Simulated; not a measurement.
**triplet C4H6O at 6 levels**

Wanted: a comparison of 6 runs (UHF/3-21G, UB3LYP/6-31G*, U-revPBE/def2-SVP, U-wB97X/def2-SVP, UCAM-B3LYP/def2-SVP, UBCCD(T)/def2-SVP) of triplet C4H6O. 

Program for the calculation: unnamed code.

53 further runs of the same task are left out: 53 set aside as unsound or not needed. Runs told in other sessions of the task aren't counted.

## Step 1: The system as given

C4H6O has 11 atoms, charge 0, and is taken as a triplet. SMILES of the parent species: `O=C1CCC1`. The shape is that of a PBE0-D4/def2-TZVP optimisation. That shape belongs to the parent species and isn't relaxed for this state.

Bond lengths: O1–C2 1.193 Å, C2–C3 1.525 Å, C3–C4 1.548 Å, C2–C5 1.525 Å, C4–C5 1.548 Å, C3–H6 1.092 Å, C3–H7 1.092 Å, C4–H8 1.089 Å, C4–H9 1.089 Å, C5–H10 1.092 Å, C5–H11 1.092 Å. Some angles: O1–C2–C3 133.7°, O1–C2–C5 133.7°, C3–C2–C5 92.5°, C2–C3–C4 88.3°, C3–C4–C5 90.8°, C2–C5–C4 88.3°, C2–C3–H6 113.5°, C2–C3–H7 113.4°, C4–C3–H6 116.2°, C4–C3–H7 116.2°.

## Step 2: The energy at UHF/3-21G (run 1)

Contents of run.yaml:

```yaml
crystal:
  periodic: [false, false, false]
  atoms:
    - {symbol: O, position_ang: [-1.126370, 1.741670, -1.093030]}
    - {symbol: C, position_ang: [-0.553260, 0.855870, -0.537160]}
    - {symbol: C, position_ang: [0.070030, 0.708410, 0.847190]}
    - {symbol: C, position_ang: [0.474970, -0.735180, 0.461440]}
    - {symbol: C, position_ang: [-0.163630, -0.563250, -0.938330]}
    - {symbol: H, position_ang: [-0.651360, 0.806310, 1.661710]}
    - {symbol: H, position_ang: [0.889750, 1.406740, 1.031170]}
    - {symbol: H, position_ang: [1.550220, -0.907740, 0.443640]}
    - {symbol: H, position_ang: [0.009740, -1.507550, 1.072400]}
    - {symbol: H, position_ang: [0.520610, -0.601920, -1.789070]}
    - {symbol: H, position_ang: [-1.020700, -1.203350, -1.159980]}
basis:
  gaussian: {orbitals: 3-21G.json}
magnetization: {spin_polarized: true, initial_magnetization: 2}
hamiltonian: {xc: hf}
accuracy: high
output: {orbitals: {seedname: orbitals}}
```

The basis set 3-21G is read from a file made from the Basis Set Exchange's data (not shown).

Launch:

```sh
$ dft run run.yaml --threads 1 --pin off --max-ram 3480MiB --events-out events.jsonl --progress --plain --runs-dir runs
```

Standard output:

```text
Warning: RAYON_NUM_THREADS=1 ignored (pool sized by the plan → 1); use --threads N
Functional definition: HF
  name "HF"
  exchange = exact_x
  correlation = 0
1394 factors; integrals over basis functions are off by at most 3.5e-9 eV
mean field evaluation 1: about -6210.8022 eV, gradient 2.1e1 eV
mean field evaluation 2: about -6211.3223 eV, gradient 2.1e1 eV
mean field evaluation 4: about -6214.3688 eV, gradient 4.0e0 eV
mean field evaluation 8: about -6214.9803 eV, gradient 6.4e-1 eV
mean field evaluation 16: about -6214.9941 eV, gradient 1.9e-8 eV
mean field evaluation 32: about -6211.3435 eV, gradient 1.5e1 eV
mean field -6214.99411321 eV, -228.3968209861 hartree, gradient 1.9e-8 eV, S^2 2.014697; 0 other end points of the search recorded, 0 dependent functions left out
reference -6214.99411321 eV, -228.3968209861 hartree; 20, 18 occupied and 37, 39 virtual orbitals, 1394 factors
Total energy: -6214.99411321 eV, -228.3968209861 hartree
```

Wall time 2.5 s (1 thread of Arm Neoverse V1, shared host); peak memory 0.15 GiB.

## Step 3: A single-point energy at UB3LYP/6-31G(d) (spherical functions) (run 2)

Contents of job.yaml:

```yaml
crystal:
  periodic: [false, false, false]
  atoms:
    - {symbol: O, position_ang: [-1.126370, 1.741670, -1.093030]}
    - {symbol: C, position_ang: [-0.553260, 0.855870, -0.537160]}
    - {symbol: C, position_ang: [0.070030, 0.708410, 0.847190]}
    - {symbol: C, position_ang: [0.474970, -0.735180, 0.461440]}
    - {symbol: C, position_ang: [-0.163630, -0.563250, -0.938330]}
    - {symbol: H, position_ang: [-0.651360, 0.806310, 1.661710]}
    - {symbol: H, position_ang: [0.889750, 1.406740, 1.031170]}
    - {symbol: H, position_ang: [1.550220, -0.907740, 0.443640]}
    - {symbol: H, position_ang: [0.009740, -1.507550, 1.072400]}
    - {symbol: H, position_ang: [0.520610, -0.601920, -1.789070]}
    - {symbol: H, position_ang: [-1.020700, -1.203350, -1.159980]}
basis:
  gaussian:
    orbitals: 6-31G_st_-spherical.json
magnetization:
  spin_polarized: true
  initial_magnetization: 2
hamiltonian:
  xc: {name: B3LYP}
accuracy: high
output: {orbitals: {seedname: orbitals}}
```

The basis set 6-31G* is read from a file made from the Basis Set Exchange's data (not shown).

Launch:

```sh
$ dft run job.yaml --threads 1 --pin off --max-ram 3480MiB --events-out events.jsonl --progress --plain --runs-dir runs
```

Standard output:

```text
Warning: RAYON_NUM_THREADS=1 ignored (pool sized by the plan → 1); use --threads N
Functional definition: B3LYP
  name "B3LYP"
  parameter a0 = 0.2
  parameter ax = 0.72
  parameter ac = 0.81
  exchange = (1 - a0 - ax)*slater_x + ax*b88_x + a0*exact_x
  correlation = (1 - ac)*vwn_rpa_c + ac*lyp_c
2032 factors; integrals over basis functions are off by at most 3.4e-9 eV
mean field evaluation 1: about -6283.0794 eV, gradient 3.1e1 eV
mean field evaluation 2: about -6282.3390 eV, gradient 3.5e1 eV
mean field evaluation 4: about -6287.9023 eV, gradient 2.1e0 eV
mean field evaluation 8: about -6288.1859 eV, gradient 3.5e-1 eV
mean field evaluation 16: about -6288.1865 eV, gradient 1.2e-4 eV
mean field -6288.18653124 eV, -231.0865927370 hartree, gradient 7.5e-8 eV, S^2 2.005757; 0 other end points of the search recorded, 0 dependent functions left out
reference -6288.18656475 eV, -231.0865939687 hartree; 20, 18 occupied and 62, 64 virtual orbitals, 2032 factors
Total energy: -6288.18656475 eV, -231.0865939687 hartree
```

Wall time 18 s (1 thread of Arm Neoverse V1, shared host); peak memory 0.39 GiB.

Runs 3 to 5 aren't shown in full; the table further down has their settings and results.

## Step 4: The energy at UBCCD(T)/def2-SVP (run 6)

Contents of in.yaml:

```yaml
crystal:
  periodic: [false, false, false]
  atoms:
    - symbol: O
      position_ang: [-1.126370, 1.741670, -1.093030]
    - symbol: C
      position_ang: [-0.553260, 0.855870, -0.537160]
    - symbol: C
      position_ang: [0.070030, 0.708410, 0.847190]
    - symbol: C
      position_ang: [0.474970, -0.735180, 0.461440]
    - symbol: C
      position_ang: [-0.163630, -0.563250, -0.938330]
    - symbol: H
      position_ang: [-0.651360, 0.806310, 1.661710]
    - symbol: H
      position_ang: [0.889750, 1.406740, 1.031170]
    - symbol: H
      position_ang: [1.550220, -0.907740, 0.443640]
    - symbol: H
      position_ang: [0.009740, -1.507550, 1.072400]
    - symbol: H
      position_ang: [0.520610, -0.601920, -1.789070]
    - symbol: H
      position_ang: [-1.020700, -1.203350, -1.159980]
basis:
  gaussian:
    orbitals: def2-SVP
magnetization:
  spin_polarized: true
  initial_magnetization: 2
accuracy: high
correlation:
  method: bccd_t
  frozen_orbitals: {C: 1, H: 0, O: 1}
scf:
  omitted_lower_state_checks: [cluster_reference, increment]
```

Launch:

```sh
$ dft run in.yaml --threads 1 --pin off --max-ram 3480MiB --events-out events.jsonl --progress --plain --runs-dir runs
```

Standard output, shortened:

```text
Warning: RAYON_NUM_THREADS=1 ignored (pool sized by the plan → 1); use --threads N
[... 2 set-up lines as earlier in the session ...]
[...]
2458 factors; integrals over basis functions are off by at most 3.4e-9 eV
[...]
mean field -6245.16722385 eV, -229.5056623502 hartree, gradient 8.2e-8 eV, S^2 2.020245; 4 other end points of the search recorded, 0 dependent functions left out
5 core orbitals not correlated: weight in the atoms' cores, before any rotation towards them, 1.000 or more for the frozen orbitals, at most 0.000 for the correlated occupied ones
reference -6245.16722385 eV, -229.5056623502 hartree; 15, 13 occupied and 80, 82 virtual orbitals, 2458 factors
second order -18.32793473 eV of doubles, -0.00000000 eV of singles
cycle   1  -19.28188247 eV  change   -9.5e-1 eV  update   1.0e-1
[...]
cycle  26  -19.91954040 eV  change   7.5e-10 eV  update   3.1e-9
perturbative correction -0.68991763 eV, -0.0253540052 hartree
Total energy: -6265.77668189 eV, -230.2630459633 hartree
Checks for a lower state left out: cluster_reference, increment
```

Run time: 5.5 min. Hardware: 1 thread of Arm Neoverse V1, shared host; peak memory 2.4 GiB.

## Step 5: The series

```csv
run,level,frozen core orbitals,energy (Eh),HOMO energy (eV),⟨S²⟩,wall time
1,UHF/3-21G,–,-228.396821,-6.74,2.015,2.5 s
2,UB3LYP/6-31G* (spherical functions),–,-231.086594,-2.83,2.006,18 s
3,U-revPBE/def2-SVP,–,-230.861105,-1.96,2.003,16 s
4,U-wB97X/def2-SVP,–,-230.859227,-5.54,2.008,89 s
5,UCAM-B3LYP/def2-SVP,–,-230.800408,-4.58,2.007,27 s
6,UBCCD(T)/def2-SVP,5,-230.263046,–,2.020,5.5 min
```

## Step 6: Results

```
                                          quantity          value
                               run 6: total energy  -230.26305 Eh
run 6: correlation energy (5 core orbitals frozen)     -757.4 mEh
                             run 6: (T) correction     -25.35 mEh
          run 6: ⟨S²⟩ of the reference determinant          2.020
```

Totals of different functionals can't be ranked against each other. All runs together took 8 min, the longest 5.5 min.
